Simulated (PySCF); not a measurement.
Isomers of C3H3NO. Level of theory: PBE0-D3(BJ)/def2-SVP geometry optimisation, gas phase in PySCF 2.14.0. One conformer each; no zero-point energy, no entropy. No frequencies were run at this level. Point groups hold within 0.08 Å.

Question: Rank from lowest to highest electronic energy at this level (kcal/mol).
A. isoxazole (`o1cccn1`)
B. propiolamide (`C#CC(N)=O`)

Answer: A (0.0), B (2.5).

As drawn, the lower has an aromatic ring and an N–O linkage, which the higher lacks; the higher has a C=O bond, a C≡C bond and an N–H bond, which the lower lacks. Neighbours under 2.5 kcal/mol apart (c1cnoc1 and C#CC(N)=O) can change places with a better method, another conformer or zero-point energy.

```csv
SMILES,E (Eh),E rel (kcal/mol),dipole (D),point group,"A, B, C (MHz)"
c1cnoc1,-245.58086,0.0,2.90,Cs,"9923, 9736, 4914"
C#CC(N)=O,-245.57693,2.5,3.89,Cs,"11459, 4118, 3029"
```

Q: How do the relative energies change in single points at PBE0/pcSseg-1 (no added dispersion term) on the same geometries?

A: 
```tsv
SMILES	PBE0-D3(BJ)/def2-SVP (kcal/mol)	PBE0/pcSseg-1 (kcal/mol)	shift
c1cnoc1	0.0	0.0	0.0
C#CC(N)=O	2.5	0.8	-1.7
```

Each column counts from its own lowest isomer. The order is unchanged; the largest shift is 1.7 kcal/mol.

Q: As an exercise, what shares would exp(−E/RT) give at 298.15 K from these electronic energies alone (no entropy, no degeneracies)?

A: RT = 0.592 kcal/mol: c1cnoc1 98.5 %, C#CC(N)=O 1.5 %.

Wall time of the runs with 8 atoms in the input: PBE0/pcSseg-1 NMR shielding (2 runs), 4.9 to 5 s each; PBE0-D3(BJ)/def2-SVP geometry optimisation (2 runs), 16 to 20 s each. They ran on one thread of Arm Neoverse V1 (where recorded). This isn't a like-for-like benchmark. Some hosts were shared with other jobs.
